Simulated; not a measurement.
Isolated molecules relaxed with PBE0-D4/def2-TZVP; ΔE leaves out vibrations. CCSD(T)/CBS is the MP2 limit (def2-TZVPP, def2-QZVPP) plus CCSD(T) − MP2 in def2-TZVPP, frozen cores. This one scheme is used for every species. DFT in def2-TZVPP. Each species was taken in one conformer, which may not be the lowest.

`COC(F)S` + NH₃ → `NC(F)S` + CH₃OH  (substitution at a C–O bond)

```
          level  ΔE (kJ/mol)
        r2SCANh          5.4
CCSD/def2-TZVPP          7.8
```

Question: What does CCSD(T)/CBS give? (An estimate is asked.)

Answer: the program gave: +6.9 kJ/mol. The listed levels differ from it by -1.5, 0.9 kJ/mol.

Largest T1 diagnostic among the species: 0.012.

Leaving LDA and LC-ωPBE aside and taking each functional with its dispersion term where it has one, the values, not all of them listed here, spread over 7.6 kJ/mol, from HSE06-D4 to B97M-V.

CCSD(T)/CBS has its own doubt, a few kJ/mol and more with outer-core shells, so smaller differences from it don't rank the levels.

Wall-clock times of runs on species here (4 to 10 atoms): PBE0-D4/def2-TZVPP single point (4 runs), 0.46 to 2.5 s each; PBE0-D4/def2-TZVP vibrational analysis (4 runs), 7.5 s to 1.8 min each. They ran on 2 to 4 threads of AMD EPYC 7R13 or Arm Neoverse V2 (where recorded). Some hosts were shared, and the program was a development build.
